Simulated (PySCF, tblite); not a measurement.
# C₅H₅ClIN, a complex of two parts: infrared bands, NMR shifts, interaction energy and core binding energies, part 2 of 3

tblite 0.8.0 and PySCF 2.14.0. Atoms count from 0, parts from 1.

## 5. Interaction energy: PBE0-D3(BJ)/def2-SVPD

The job: settings as JSON, then the geometry in Å.

```
{"job": {"kind": "inter", "xc": "PBE0", "basis": "def2-SVPD", "disp": "d3bj", "pairs": false}, "charge": 0, "multiplicity": 1, "parts": [{"atoms": "0-1", "charge": 0, "multiplicity": 1}, {"atoms": "2-12", "charge": 0, "multiplicity": 1}]}
I      1.064067    -0.654873    -0.268158
Cl    -1.204436    -0.592666    -0.940965
C      6.242184    -0.801806     1.270095
C      5.741031     0.294860     0.585852
C      4.406551     0.285160     0.213245
N      3.603716    -0.726187     0.490053
C      4.072317    -1.775019     1.141618
C      5.392549    -1.860299     1.553157
H      7.276962    -0.832710     1.576409
H      6.369456     1.137567     0.345500
H      3.956553     1.106856    -0.324392
H      3.359964    -2.563968     1.334036
H      5.747428    -2.730388     2.082056
```

Method: PBE0-D3(BJ)/def2-SVPD interaction energy, counterpoise and uncorrected, gas phase.

Standard output:

```text
part 1, own basis, geometry of the cluster
coarse grid: 14344 points
cycle   1  E = -755.5688612720  dE = -2.927e+01  |g| = 3.142e+00  |ddm| = 8.731e+00
cycle   2  E = -751.0930887935  dE =  4.476e+00  |g| = 3.528e+00  |ddm| = 9.132e+00
cycle   3  E = -756.7251841352  dE = -5.632e+00  |g| = 1.417e+00  |ddm| = 6.664e+00
cycle   4  E = -757.5183574868  dE = -7.932e-01  |g| = 5.560e-01  |ddm| = 2.400e+00
cycle   5  E = -757.6007387752  dE = -8.238e-02  |g| = 2.069e-01  |ddm| = 8.465e-01
cycle   6  E = -757.6118309427  dE = -1.109e-02  |g| = 7.662e-02  |ddm| = 2.689e-01
cycle   7  E = -757.6140837141  dE = -2.253e-03  |g| = 1.740e-02  |ddm| = 1.283e-01
cycle   8  E = -757.6141728513  dE = -8.914e-05  |g| = 2.787e-03  |ddm| = 2.410e-02
cycle   9  E = -757.6141752375  dE = -2.386e-06  |g| = 7.263e-04  |ddm| = 3.904e-03
final grid: 25792 points
cycle  10  E = -757.6141608328  dE =  1.602e-07  |g| = 1.009e-03  |ddm| = 2.272e-03
cycle  11  E = -757.6141603007  dE =  5.320e-07  |g| = 1.606e-03  |ddm| = 3.383e-03
cycle  12  E = -757.6141612273  dE = -9.266e-07  |g| = 6.747e-05  |ddm| = 2.050e-03
cycle  13  E = -757.6141612288  dE = -1.476e-09  |g| = 8.109e-06  |ddm| = 9.566e-05
cycle  14  E = -757.6141612288  dE = -2.228e-11  |g| = 1.064e-06  |ddm| = 9.693e-06
converged SCF energy = -757.6141612288

part 2, own basis, geometry of the cluster
coarse grid: 9592 points
cycle   1  E = -247.7630982089  dE =  1.023e+00  |g| = 2.891e-01  |ddm| = 8.629e+00
cycle   2  E = -247.7590112873  dE =  4.087e-03  |g| = 3.425e-01  |ddm| = 4.021e+00
cycle   3  E = -247.7864400265  dE = -2.743e-02  |g| = 6.659e-02  |ddm| = 2.421e+00
cycle   4  E = -247.7871283766  dE = -6.884e-04  |g| = 3.413e-02  |ddm| = 3.774e-01
cycle   5  E = -247.7874083097  dE = -2.799e-04  |g| = 8.449e-03  |ddm| = 2.415e-01
cycle   6  E = -247.7874266573  dE = -1.835e-05  |g| = 3.107e-03  |ddm| = 4.102e-02
cycle   7  E = -247.7874291446  dE = -2.487e-06  |g| = 2.488e-04  |ddm| = 1.142e-02
final grid: 93896 points
cycle   8  E = -247.8203166353  dE = -2.288e-05  |g| = 5.823e-03  |ddm| = 1.195e-01
cycle   9  E = -247.8203149760  dE =  1.659e-06  |g| = 6.545e-03  |ddm| = 4.787e-02
cycle  10  E = -247.8203258189  dE = -1.084e-05  |g| = 1.028e-03  |ddm| = 2.634e-02
cycle  11  E = -247.8203260543  dE = -2.354e-07  |g| = 2.924e-04  |ddm| = 6.539e-03
cycle  12  E = -247.8203260742  dE = -1.993e-08  |g| = 6.397e-05  |ddm| = 2.190e-03
cycle  13  E = -247.8203260750  dE = -7.602e-10  |g| = 2.932e-05  |ddm| = 1.864e-04
converged SCF energy = -247.8203260750

part 1, own basis, relaxed alone
coarse grid: 14344 points
cycle   1  E = -755.5732865891  dE = -2.924e+01  |g| = 3.156e+00  |ddm| = 8.739e+00
cycle   2  E = -751.1688340443  dE =  4.404e+00  |g| = 3.539e+00  |ddm| = 9.175e+00
cycle   3  E = -756.7695098571  dE = -5.601e+00  |g| = 1.401e+00  |ddm| = 6.716e+00
cycle   4  E = -757.5273033758  dE = -7.578e-01  |g| = 5.311e-01  |ddm| = 2.354e+00
cycle   5  E = -757.6012072718  dE = -7.390e-02  |g| = 2.010e-01  |ddm| = 8.376e-01
cycle   6  E = -757.6114907906  dE = -1.028e-02  |g| = 7.204e-02  |ddm| = 2.635e-01
cycle   7  E = -757.6134587830  dE = -1.968e-03  |g| = 1.440e-02  |ddm| = 1.171e-01
cycle   8  E = -757.6135168294  dE = -5.805e-05  |g| = 2.292e-03  |ddm| = 2.043e-02
cycle   9  E = -757.6135183706  dE = -1.541e-06  |g| = 5.961e-04  |ddm| = 3.444e-03
final grid: 25792 points
cycle  10  E = -757.6134883426  dE =  8.589e-08  |g| = 7.901e-04  |ddm| = 1.825e-03
cycle  11  E = -757.6134880702  dE =  2.724e-07  |g| = 1.202e-03  |ddm| = 2.586e-03
cycle  12  E = -757.6134885827  dE = -5.125e-07  |g| = 5.109e-05  |ddm| = 1.540e-03
cycle  13  E = -757.6134885835  dE = -8.282e-10  |g| = 5.091e-06  |ddm| = 7.204e-05
converged SCF energy = -757.6134885835

part 2, own basis, relaxed alone
coarse grid: 9592 points
cycle   1  E = -247.7639746784  dE =  1.016e+00  |g| = 2.857e-01  |ddm| = 8.311e+00
cycle   2  E = -247.7608829632  dE =  3.092e-03  |g| = 3.329e-01  |ddm| = 3.843e+00
cycle   3  E = -247.7868435214  dE = -2.596e-02  |g| = 6.519e-02  |ddm| = 2.267e+00
cycle   4  E = -247.7874913608  dE = -6.478e-04  |g| = 3.376e-02  |ddm| = 3.584e-01
cycle   5  E = -247.7877629415  dE = -2.716e-04  |g| = 8.422e-03  |ddm| = 2.302e-01
cycle   6  E = -247.7877811617  dE = -1.822e-05  |g| = 3.146e-03  |ddm| = 4.150e-02
cycle   7  E = -247.7877837215  dE = -2.560e-06  |g| = 2.433e-04  |ddm| = 1.078e-02
final grid: 93896 points
cycle   8  E = -247.8207156399  dE = -2.698e-05  |g| = 5.909e-03  |ddm| = 1.959e-01
cycle   9  E = -247.8207141568  dE =  1.483e-06  |g| = 6.582e-03  |ddm| = 4.297e-02
cycle  10  E = -247.8207251908  dE = -1.103e-05  |g| = 9.006e-04  |ddm| = 2.465e-02
cycle  11  E = -247.8207253630  dE = -1.722e-07  |g| = 2.965e-04  |ddm| = 5.687e-03
cycle  12  E = -247.8207253828  dE = -1.979e-08  |g| = 7.038e-05  |ddm| = 2.180e-03
cycle  13  E = -247.8207253838  dE = -9.927e-10  |g| = 3.224e-05  |ddm| = 2.291e-04
cycle  14  E = -247.8207253841  dE = -2.946e-10  |g| = 3.741e-06  |ddm| = 1.107e-04
converged SCF energy = -247.8207253841

cluster
final grid: 119688 points
cycle   1  E = -1005.4592305467  dE = -2.967e-02  |g| = 1.016e-01  |ddm| = 6.073e+00
cycle   2  E = -1005.4544099897  dE =  4.821e-03  |g| = 1.675e-01  |ddm| = 6.479e-01
cycle   3  E = -1005.4623304053  dE = -7.920e-03  |g| = 3.229e-02  |ddm| = 3.307e-01
cycle   4  E = -1005.4625861994  dE = -2.558e-04  |g| = 7.967e-03  |ddm| = 8.606e-02
cycle   5  E = -1005.4626044011  dE = -1.820e-05  |g| = 2.853e-03  |ddm| = 2.162e-02
cycle   6  E = -1005.4626065659  dE = -2.165e-06  |g| = 8.653e-04  |ddm| = 9.143e-03
cycle   7  E = -1005.4626067856  dE = -2.197e-07  |g| = 1.489e-04  |ddm| = 3.652e-03
cycle   8  E = -1005.4626067906  dE = -4.942e-09  |g| = 6.772e-05  |ddm| = 5.511e-04
cycle   9  E = -1005.4626067919  dE = -1.287e-09  |g| = 1.279e-05  |ddm| = 1.717e-04
cycle  10  E = -1005.4626067919  dE = -3.797e-11  |g| = 2.720e-06  |ddm| = 4.410e-05
converged SCF energy = -1005.4626067919

part 1 in the basis of the cluster
final grid: 119688 points
cycle   1  E = -757.6156928932  dE = -1.533e-03  |g| = 3.172e-03  |ddm| = 1.862e+00
cycle   2  E = -757.6156955961  dE = -2.703e-06  |g| = 1.648e-03  |ddm| = 7.041e-02
cycle   3  E = -757.6156963036  dE = -7.075e-07  |g| = 6.653e-04  |ddm| = 6.309e-03
cycle   4  E = -757.6156964324  dE = -1.288e-07  |g| = 1.019e-04  |ddm| = 1.783e-03
cycle   5  E = -757.6156964341  dE = -1.613e-09  |g| = 5.267e-05  |ddm| = 2.717e-04
cycle   6  E = -757.6156964350  dE = -9.655e-10  |g| = 6.916e-06  |ddm| = 1.069e-04
converged SCF energy = -757.6156964350

part 2 in the basis of the cluster
final grid: 119688 points
cycle   1  E = -247.8214242639  dE = -1.097e-03  |g| = 3.270e-03  |ddm| = 4.231e+00
cycle   2  E = -247.8214281233  dE = -3.859e-06  |g| = 2.666e-03  |ddm| = 1.526e-01
cycle   3  E = -247.8214291904  dE = -1.067e-06  |g| = 1.628e-03  |ddm| = 9.551e-03
cycle   4  E = -247.8214298089  dE = -6.185e-07  |g| = 3.158e-04  |ddm| = 6.304e-03
cycle   5  E = -247.8214298322  dE = -2.326e-08  |g| = 1.012e-04  |ddm| = 1.406e-03
cycle   6  E = -247.8214298350  dE = -2.809e-09  |g| = 1.986e-05  |ddm| = 3.178e-04
cycle   7  E = -247.8214298351  dE = -1.002e-10  |g| = 4.561e-06  |ddm| = 5.727e-05
converged SCF energy = -247.8214298351

Interaction energy (kcal/mol)
  counterpoise      -17.934
  uncorrected       -19.590
  dispersion part    -1.945
  deformation        -0.172
  binding           -18.106

Decomposition of the uncorrected value (kcal/mol)
  electrostatic     -25.686
  Pauli              28.780
  orbital           -20.739
  dispersion         -1.945

Charge of each part in the cluster: -0.130 0.130
```

Wall time 58 s (1 thread of Arm Neoverse V1, shared host); peak memory 0.61 GiB.

Contacts at this geometry (a selection, picked against the atoms' radii; other short pairs can be missing):

| atoms | distance (Å) | kind (by distance and angle) | angle (°) |
| --- | --- | --- | --- |
| I0···N5 | 2.65 | halogen bond | 180 |

The decomposition goes in steps from the parts' own densities: electrostatics between them unchanged, then the rise on making their orbitals orthogonal (called Pauli here; it holds the exchange-correlation between the parts too, so it can be small or negative at long range), then orbital relaxation, then the dispersion term. Charges of the parts share the cluster's density out in proportion to the parts' own densities.

The SCF energies in the log hold no dispersion term; the tabulated energies do.

The parts:

| part | SMILES | deformation (kcal/mol) | HOMO alone (eV) | charge in the cluster (e) |
| --- | --- | --- | --- | --- |
| 1 | ClI | -0.42 | -7.88 | -0.130 |
| 2 | c1ccncc1 | 0.25 | -7.38 | 0.130 |

A deformation below zero shows that the part was relaxed at another level.

## 6. Core holes by ΔSCF: SCAN, X2C

The job, as its differences from that of step 5:

```diff
@@ -1,2 +1,2 @@
-{"job": {"kind": "inter", "xc": "PBE0", "basis": "def2-SVPD", "disp": "d3bj", "pairs": false}, "charge": 0, "multiplicity": 1, "parts": [{"atoms": "0-1", "charge": 0, "multiplicity": 1}, {"atoms": "2-12", "charge": 0, "multiplicity": 1}]}
+{"job": {"kind": "xps", "holes": 4}, "charge": 0, "multiplicity": 1, "parts": [{"atoms": "0-1", "charge": 0, "multiplicity": 1}, {"atoms": "2-12", "charge": 0, "multiplicity": 1}]}
 I      1.064067    -0.654873    -0.268158
```

With the program's defaults for keys left out, this is: delta-SCF UKS SCAN, pcX-2 on the ionised atom, pcseg-1 elsewhere (x2c-SVPall past Kr), spin-free X2C.

Standard output:

```text
ground state, core basis on atom 1 (Cl), 205 functions
  cycle   1  E = -7825.64952470  |g| = 3.89e-01
  cycle   2  E = -7825.59935308  |g| = 5.78e-01
  cycle   3  E = -7825.67696487  |g| = 2.14e-01
  cycle   4  E = -7825.68821839  |g| = 9.39e-02
  cycle   5  E = -7825.69036521  |g| = 2.25e-02
  cycle   6  E = -7825.69049410  |g| = 7.98e-03
  cycle   7  E = -7825.69050565  |g| = 2.65e-03
  cycle   8  E = -7825.69050255  |g| = 1.06e-03
  cycle   9  E = -7825.69050508  |g| = 3.50e-04
  E(ground) = -7825.19045776 Eh
hole in Cl 2p of atom 1
  cycle   1  E = -7817.65346509  |g| = 1.71e+00
  cycle   2  E = -7817.24637925  |g| = 1.47e+00
  cycle   3  E = -7817.71352450  |g| = 8.62e-01
  cycle   4  E = -7818.10835514  |g| = 2.73e-01
  cycle   5  E = -7818.12449964  |g| = 1.85e-01
  cycle   6  E = -7818.14724165  |g| = 4.23e-02
  cycle   7  E = -7818.14804642  |g| = 1.84e-02
  cycle   8  E = -7818.14822971  |g| = 5.32e-03
  cycle   9  E = -7818.14824571  |g| = 1.58e-03
  cycle  10  E = -7818.14825178  |g| = 1.06e-03
  cycle  11  E = -7818.14825494  |g| = 7.89e-04
  cycle  12  E = -7818.14825654  |g| = 7.21e-04
  cycle  13  E = -7818.14825553  |g| = 4.49e-04
  E(ion) = -7817.65802076 Eh   <S^2> = 0.7571   hole on atom = 1.001   binding energy = 204.968 eV
  2p3/2 = 204.364 eV   2p1/2 = 206.018 eV
ground state, core basis on atom 2 (C), 194 functions
  cycle   1  E = -7825.50733257  |g| = 6.27e-02
  cycle   2  E = -7825.50641116  |g| = 6.09e-02
  cycle   3  E = -7825.50682846  |g| = 5.10e-02
  cycle   4  E = -7825.50753561  |g| = 1.90e-02
  cycle   5  E = -7825.50763417  |g| = 1.88e-03
  cycle   6  E = -7825.50763385  |g| = 6.83e-04
  cycle   7  E = -7825.50763812  |g| = 1.39e-04
  E(ground) = -7825.02228261 Eh
hole in C 1s of atom 2
  cycle   1  E = -7814.20593445  |g| = 1.51e+00
  cycle   2  E = -7808.41225330  |g| = 2.85e+00
  cycle   3  E = -7812.81275372  |g| = 1.12e+00
  cycle   4  E = -7810.90348046  |g| = 1.69e+00
  cycle   5  E = -7814.65076308  |g| = 4.82e-01
  cycle   6  E = -7813.77422003  |g| = 9.81e-01
  cycle   7  E = -7814.79060700  |g| = 1.16e-01
  cycle   8  E = -7814.78922668  |g| = 1.12e-01
  cycle   9  E = -7814.79471383  |g| = 6.83e-02
  cycle  10  E = -7814.79890584  |g| = 3.19e-02
  cycle  11  E = -7814.79979834  |g| = 1.68e-02
  cycle  12  E = -7814.80011172  |g| = 4.55e-03
  cycle  13  E = -7814.80015250  |g| = 5.13e-03
  cycle  14  E = -7814.80019141  |g| = 4.59e-03
  cycle  15  E = -7814.80029211  |g| = 2.61e-03
  cycle  16  E = -7814.80034031  |g| = 1.88e-03
  cycle  17  E = -7814.80033933  |g| = 1.12e-03
  cycle  18  E = -7814.80034091  |g| = 1.29e-03
  cycle  19  E = -7814.80034288  |g| = 4.09e-04
  E(ion) = -7814.31329998 Eh   <S^2> = 0.8580   hole on atom = 1.000   binding energy = 291.406 eV
ground state, core basis on atom 4 (C), 194 functions
  cycle   1  E = -7825.50827042  |g| = 5.78e-02
  cycle   2  E = -7825.50818614  |g| = 2.62e-02
  cycle   3  E = -7825.50811946  |g| = 3.05e-02
  cycle   4  E = -7825.50835369  |g| = 3.98e-03
  cycle   5  E = -7825.50835322  |g| = 1.79e-03
  cycle   6  E = -7825.50835964  |g| = 5.68e-04
  cycle   7  E = -7825.50835381  |g| = 1.02e-04
  E(ground) = -7825.02306758 Eh
hole in C 1s of atom 4
  cycle   1  E = -7814.18971744  |g| = 1.52e+00
  cycle   2  E = -7808.53503390  |g| = 3.10e+00
  cycle   3  E = -7813.72903357  |g| = 1.13e+00
  cycle   4  E = -7813.33315040  |g| = 1.25e+00
  cycle   5  E = -7814.70419782  |g| = 3.20e-01
  cycle   6  E = -7814.72489458  |g| = 3.09e-01
  cycle   7  E = -7814.77866719  |g| = 7.39e-02
  cycle   8  E = -7814.78252747  |g| = 3.32e-02
  cycle   9  E = -7814.78311244  |g| = 1.39e-02
  cycle  10  E = -7814.78322685  |g| = 8.30e-03
  cycle  11  E = -7814.78329353  |g| = 5.57e-03
  cycle  12  E = -7814.78333258  |g| = 4.12e-03
  cycle  13  E = -7814.78338613  |g| = 3.58e-03
  cycle  14  E = -7814.78344218  |g| = 3.04e-03
  cycle  15  E = -7814.78347484  |g| = 1.48e-03
  cycle  16  E = -7814.78348490  |g| = 1.14e-03
  cycle  17  E = -7814.78348726  |g| = 6.09e-04
  cycle  18  E = -7814.78348869  |g| = 4.65e-04
  E(ion) = -7814.29521124 Eh   <S^2> = 0.8218   hole on atom = 1.000   binding energy = 291.920 eV
ground state, core basis on atom 5 (N), 194 functions
  cycle   1  E = -7825.51720974  |g| = 7.46e-02
  cycle   2  E = -7825.51707331  |g| = 3.27e-02
  cycle   3  E = -7825.51698950  |g| = 3.73e-02
  cycle   4  E = -7825.51732193  |g| = 3.56e-03
  cycle   5  E = -7825.51732396  |g| = 9.00e-04
  cycle   6  E = -7825.51732674  |g| = 4.39e-04
  E(ground) = -7825.03005190 Eh
hole in N 1s of atom 5
  cycle   1  E = -7809.87576941  |g| = 1.88e+00
  cycle   2  E = -7807.03798942  |g| = 2.69e+00
  cycle   3  E = -7809.43687253  |g| = 1.06e+00
  cycle   4  E = -7806.56698002  |g| = 1.64e+00
  cycle   5  E = -7810.54061756  |g| = 3.19e-01
  cycle   6  E = -7810.52852027  |g| = 3.75e-01
  cycle   7  E = -7810.61212642  |g| = 7.00e-02
  cycle   8  E = -7810.61526284  |g| = 3.27e-02
  cycle   9  E = -7810.61593302  |g| = 1.34e-02
  cycle  10  E = -7810.61609513  |g| = 6.24e-03
  cycle  11  E = -7810.61613071  |g| = 3.41e-03
  cycle  12  E = -7810.61614577  |g| = 2.92e-03
  cycle  13  E = -7810.61616865  |g| = 2.34e-03
  cycle  14  E = -7810.61620190  |g| = 2.22e-03
  cycle  15  E = -7810.61623404  |g| = 1.14e-03
  cycle  16  E = -7810.61623659  |g| = 6.97e-04
  cycle  17  E = -7810.61623372  |g| = 4.24e-04
  E(ion) = -7810.12580900 Eh   <S^2> = 0.7866   hole on atom = 1.000   binding energy = 405.565 eV

== part 1 alone, relaxed ==
ground state, core basis on atom 1 (Cl), 96 functions
  cycle   1  E = -7577.44764024  |g| = 2.03e-01
  cycle   2  E = -7577.43083741  |g| = 3.00e-01
  cycle   3  E = -7577.45502075  |g| = 6.15e-02
  cycle   4  E = -7577.45613092  |g| = 1.30e-02
  cycle   5  E = -7577.45618434  |g| = 3.23e-03
  cycle   6  E = -7577.45618966  |g| = 1.17e-03
  cycle   7  E = -7577.45618528  |g| = 1.69e-04
  E(ground) = -7576.94084577 Eh
hole in Cl 2p of atom 1
  cycle   1  E = -7569.35988543  |g| = 1.71e+00
  cycle   2  E = -7569.22446774  |g| = 1.36e+00
  cycle   3  E = -7569.73665394  |g| = 3.68e-01
  cycle   4  E = -7569.80697512  |g| = 1.77e-01
  cycle   5  E = -7569.82916251  |g| = 2.14e-02
  cycle   6  E = -7569.82944326  |g| = 7.97e-03
  cycle   7  E = -7569.82949464  |g| = 2.89e-03
  cycle   8  E = -7569.82950456  |g| = 1.71e-03
  cycle   9  E = -7569.82951674  |g| = 9.63e-04
  cycle  10  E = -7569.82953138  |g| = 6.40e-04
  cycle  11  E = -7569.82953382  |g| = 2.64e-04
  E(ion) = -7569.32177607 Eh   <S^2> = 0.7527   hole on atom = 1.001   binding energy = 207.325 eV
  2p3/2 = 206.697 eV   2p1/2 = 208.353 eV

== part 2 alone, relaxed ==
ground state, core basis on atom 0 (C), 140 functions
  cycle   1  E = -248.18866082  |g| = 3.91e-01
  cycle   2  E = -248.17097801  |g| = 4.73e-01
  cycle   3  E = -248.22880003  |g| = 8.87e-02
  cycle   4  E = -248.22995921  |g| = 4.77e-02
  cycle   5  E = -248.23044503  |g| = 1.75e-02
  cycle   6  E = -248.23052029  |g| = 7.54e-03
  cycle   7  E = -248.23053793  |g| = 6.41e-04
  cycle   8  E = -248.23053777  |g| = 5.17e-04
  cycle   9  E = -248.23053693  |g| = 6.93e-05
  E(ground) = -248.24211972 Eh
hole in C 1s of atom 0
  cycle   1  E = -236.95981635  |g| = 1.51e+00
  cycle   2  E = -234.78678827  |g| = 2.33e+00
  cycle   3  E = -236.91168658  |g| = 1.06e+00
  cycle   4  E = -237.49450090  |g| = 3.09e-01
  cycle   5  E = -237.53379330  |g| = 1.16e-01
  cycle   6  E = -237.53876686  |g| = 4.13e-02
  cycle   7  E = -237.53968119  |g| = 1.23e-02
  cycle   8  E = -237.53987919  |g| = 7.82e-03
  cycle   9  E = -237.54002626  |g| = 6.65e-03
  cycle  10  E = -237.54023337  |g| = 5.23e-03
  cycle  11  E = -237.54043413  |g| = 4.88e-03
  cycle  12  E = -237.54045541  |g| = 3.09e-03
  cycle  13  E = -237.54045674  |g| = 1.27e-03
  cycle  14  E = -237.54046535  |g| = 4.47e-04
  E(ion) = -237.55040081 Eh   <S^2> = 0.8357   hole on atom = 1.000   binding energy = 290.936 eV
ground state, core basis on atom 2 (C), 140 functions
  cycle   1  E = -248.23209045  |g| = 5.80e-02
  cycle   2  E = -248.23201122  |g| = 2.56e-02
  cycle   3  E = -248.23192612  |g| = 3.03e-02
  cycle   4  E = -248.23216928  |g| = 6.37e-03
  cycle   5  E = -248.23218085  |g| = 1.36e-03
  cycle   6  E = -248.23218071  |g| = 3.28e-04
  E(ground) = -248.24347065 Eh
hole in C 1s of atom 2
  cycle   1  E = -236.95061065  |g| = 1.51e+00
  cycle   2  E = -235.66912219  |g| = 2.14e+00
  cycle   3  E = -237.29466580  |g| = 6.46e-01
  cycle   4  E = -237.39133986  |g| = 4.89e-01
  cycle   5  E = -237.52229334  |g| = 1.30e-01
  cycle   6  E = -237.52733993  |g| = 6.56e-02
  cycle   7  E = -237.52929693  |g| = 2.77e-02
  cycle   8  E = -237.52977367  |g| = 9.53e-03
  cycle   9  E = -237.52989165  |g| = 5.98e-03
  cycle  10  E = -237.52999391  |g| = 5.40e-03
  cycle  11  E = -237.53011513  |g| = 4.02e-03
  cycle  12  E = -237.53022168  |g| = 2.03e-03
  cycle  13  E = -237.53022935  |g| = 1.58e-03
  cycle  14  E = -237.53023330  |g| = 7.44e-04
  cycle  15  E = -237.53023503  |g| = 3.00e-04
  E(ion) = -237.53988671 Eh   <S^2> = 0.8221   hole on atom = 1.000   binding energy = 291.259 eV
ground state, core basis on atom 3 (N), 140 functions
  cycle   1  E = -248.24155468  |g| = 7.52e-02
  cycle   2  E = -248.24139230  |g| = 3.62e-02
  cycle   3  E = -248.24134762  |g| = 3.89e-02
  cycle   4  E = -248.24167658  |g| = 4.06e-03
  cycle   5  E = -248.24168146  |g| = 1.32e-03
  cycle   6  E = -248.24168104  |g| = 3.74e-04
  E(ground) = -248.25163373 Eh
hole in N 1s of atom 3
  cycle   1  E = -232.65797913  |g| = 1.86e+00
  cycle   2  E = -231.38958643  |g| = 2.36e+00
  cycle   3  E = -233.05854941  |g| = 7.48e-01
  cycle   4  E = -233.18074395  |g| = 5.56e-01
  cycle   5  E = -233.36824791  |g| = 1.19e-01
  cycle   6  E = -233.37359755  |g| = 4.37e-02
  cycle   7  E = -233.37451416  |g| = 1.18e-02
  cycle   8  E = -233.37460007  |g| = 5.68e-03
  cycle   9  E = -233.37463519  |g| = 3.27e-03
  cycle  10  E = -233.37466930  |g| = 2.57e-03
  cycle  11  E = -233.37472030  |g| = 1.64e-03
  cycle  12  E = -233.37473949  |g| = 1.89e-03
  cycle  13  E = -233.37474395  |g| = 4.78e-04
  E(ion) = -233.38304307 Eh   <S^2> = 0.7871   hole on atom = 1.000   binding energy = 404.595 eV
```

Wall time 1.7 min (1 thread of Arm Neoverse V1, shared host); peak memory 0.59 GiB.

Atoms past Kr, which the light-atom basis doesn't hold, take an all-electron relativistic set.

Binding energies by hole, beside the orbital energy of the ground state; the difference holds orbital relaxation and, for a density functional, its self-interaction error:

| hole | stands for | environment | ΔSCF (eV; 2p as the shell's mean) | −ε (eV) | ⟨S²⟩ |
| --- | --- | --- | --- | --- | --- |
| Cl2p on Cl1 | Cl1 | chlorine bonded to I | 204.92 | 192.6 | 0.757 |
| C1s on C2 | C2 | carbon bonded to 2 C, H | 291.41 (doubtful) | 275.2 | 0.858 |
| C1s on C4 | C4, C6 | carbon bonded to C, N, H | 291.92 | 275.6 | 0.822 |
| N1s on N5 | N5 | nitrogen bonded to 2 C | 405.57 | 387.5 | 0.787 |

Each hole run stands for the others of its class of like atoms.

Doubtful: the ion did not converge, its hole moved, or its ⟨S²⟩ is well above 0.75.

With the spin-orbit splitting: Cl1 2p3/2 204.36, 2p1/2 206.02 eV. The table gives each 2p level as the mean over the whole 2p shell (two parts 2p3/2, one part 2p1/2), which differs a little from the single hole in the log.

What binding changes (parts relaxed alone, same level, their own basis):

| hole | alone (eV) | in the cluster | change (eV) |
| --- | --- | --- | --- |
| Cl2p on Cl1 | 207.25 | 204.92 | -2.33 |
| C1s on C4 | 291.26 | 291.92 | +0.66 |
| N1s on N5 | 404.59 | 405.57 | +0.97 |

[end of part 2 of 3]
